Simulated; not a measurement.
Input file:

```yaml
crystal:
  periodic: [false, false, false]
  atoms:
    - {symbol: Al, position_ang: [0.000000, 0.563450, 1.943331]}
    - {symbol: Al, position_ang: [0.000000, -1.153806, 0.000000]}
    - {symbol: Al, position_ang: [0.000000, 0.563450, -1.943331]}
    - {symbol: H, position_ang: [0.000000, 0.720211, 0.000000]}
basis:
  gaussian: {orbitals: cc-pVDZ}
total_charge: 1
magnetization: {spin_polarized: true, initial_magnetization: 3}
correlation: {method: bccd, electrons: outside_noble_gas}
output: {forces: true}
```

```sh
$ dft run in.yaml --threads 1 --pin off --events-out ev --progress --plain --max-ram 2393MiB
```

**Question.** Roughly how long does this take on 1 thread of Arm Neoverse N1, shared host, and how much host memory?

**Answer.** 40 s wall and 0.23 GiB.

```
588 factors; integrals over basis functions are off by at most 1.3e-3 eV
mean field evaluation 1: about -19753.9810 eV, gradient 8.9e0 eV
mean field evaluation 2: about -19753.9889 eV, gradient 8.9e0 eV
mean field evaluation 4: about -19755.2844 eV, gradient 1.8e0 eV
mean field evaluation 8: about -19755.4291 eV, gradient 6.4e-3 eV
mean field evaluation 16: about -19755.4218 eV, gradient 4.9e-1 eV
mean field evaluation 32: about -19755.0589 eV, gradient 3.3e0 eV
mean field evaluation 64: about -19755.4291 eV, gradient 1.9e-6 eV
mean field evaluation 96: about -19755.4304 eV, gradient 4.1e-1 eV
mean field evaluation 128: about -19754.2192 eV, gradient 6.1e-3 eV
mean field evaluation 160: about -19753.2584 eV, gradient 1.2e-1 eV
...
mean field -19755.43901382 eV, -725.9989930403 hartree, gradient 2.1e-6 eV, S^2 3.971186; 20 other end points of the search recorded, 0 dependent functions left out
determinant -19755.43901382 eV, -725.9989930403 hartree, with singles and doubles -19759.82978185 eV, -726.1603507892 hartree
determinant -19755.43584892 eV, -725.9988767325 hartree, with singles and doubles -19759.98551220 eV, -726.1660737740 hartree
determinant -19755.42914035 eV, -725.9986301970 hartree, with singles and doubles -19760.00084792 eV, -726.1666373515 hartree
determinant -19755.40722665 eV, -725.9978248833 hartree, with singles and doubles -19759.97660128 eV, -726.1657463038 hartree
determinant -19754.31138396 eV, -725.9575534074 hartree, with singles and doubles -19758.60326798 eV, -726.1152772359 hartree
determinant -19754.21922281 eV, -725.9541665474 hartree, with singles and doubles -19758.46908269 eV, -726.1103460176 hartree
determinant -19753.68685897 eV, -725.9346025373 hartree, with singles and doubles -19758.45460758 eV, -726.1098140672 hartree
determinant -19753.64115825 eV, -725.9329230669 hartree, with singles and doubles -19758.00620756 eV, -726.0933356703 hartree
determinant -19753.33789122 eV, -725.9217782089 hartree, with singles and doubles -19757.97958249 eV, -726.0923572168 hartree
determinant -19753.13375295 eV, -725.9142762659 hartree, with singles and doubles -19757.78893795 eV, -726.0853511593 hartree
determinant -19752.67508632 eV, -725.8974205783 hartree, with singles and doubles -19757.26905700 eV, -726.0662458867 hartree
determinant -19752.47596277 eV, -725.8901029228 hartree, with singles and doubles -19757.88798799 eV, -726.0889911810 hartree
determinant -19752.39170400 eV, -725.8870064699 hartree, with singles and doubles -19756.44891452 eV, -726.0361062066 hartree
determinant -19752.01720610 eV, -725.8732439260 hartree, with singles and doubles -19756.90902704 eV, -726.0530150299 hartree
determinant -19755.43901382 eV, -725.9989930403 hartree, with singles and doubles -19759.95232592 eV, -726.1648542007 hartree
determinant -19755.43584892 eV, -725.9988767325 hartree, with singles and doubles -19759.99329358 eV, -726.1663597346 hartree
determinant -19755.42914035 eV, -725.9986301970 hartree, with singles and doubles -19760.00238818 eV, -726.1666939549 hartree
determinant -19755.40722665 eV, -725.9978248833 hartree, with singles and doubles -19759.99195511 eV, -726.1663105467 hartree
15 core orbitals not correlated: weight in the atoms' cores, before any rotation towards them, 1.000 or more for the frozen orbitals, at most 0.000 for the correlated occupied ones
reference -19755.42914035 eV, -725.9986301970 hartree; 6, 3 occupied and 38, 41 virtual orbitals, 588 factors
second order -3.68663538 eV of doubles, -0.00000000 eV of singles
...
cycle   7  -4.55629427 eV  change    2.2e-5 eV  update   2.8e-4
cycle   8  -4.55629183 eV  change    2.4e-6 eV  update   2.0e-4
cycle   9  -4.55630547 eV  change   -1.4e-5 eV  update   1.3e-4
cycle  10  -4.55630465 eV  change    8.2e-7 eV  update   7.1e-5
cycle  11  -4.55631605 eV  change   -1.1e-5 eV  update   3.1e-5
cycle  12  -4.55631902 eV  change   -3.0e-6 eV  update   1.4e-5
cycle  13  -4.55632110 eV  change   -2.1e-6 eV  update   5.9e-6
cycle  14  -4.55632183 eV  change   -7.2e-7 eV  update   2.7e-6
cycle  15  -4.55632170 eV  change    1.3e-7 eV  update   1.2e-6
cycle  16  -4.55632170 eV  change    1.9e-9 eV  update   6.2e-7
the calculation of the forces begins
Total energy: -19759.98546205 eV, -726.1660719310 hartree
Atom 0 at     0.000000     0.563450     1.943331 Å, force     0.000000    -0.260334    -0.619490 eV/Å
Atom 1 at     0.000000    -1.153806     0.000000 Å, force     0.000000    -0.547564     0.000000 eV/Å
Atom 2 at     0.000000     0.563450    -1.943331 Å, force     0.000000    -0.260334     0.619490 eV/Å
Atom 3 at     0.000000     0.720211     0.000000 Å, force     0.000000     1.068232     0.000000 eV/Å
Dipole moment:     0.000000     0.265712     0.000000 e Å
```

Forces (eV/Å):
```
Al   0.000 -0.260 -0.619
Al   0.000 -0.548  0.000
Al   0.000 -0.260  0.619
H    0.000  1.068  0.000
```
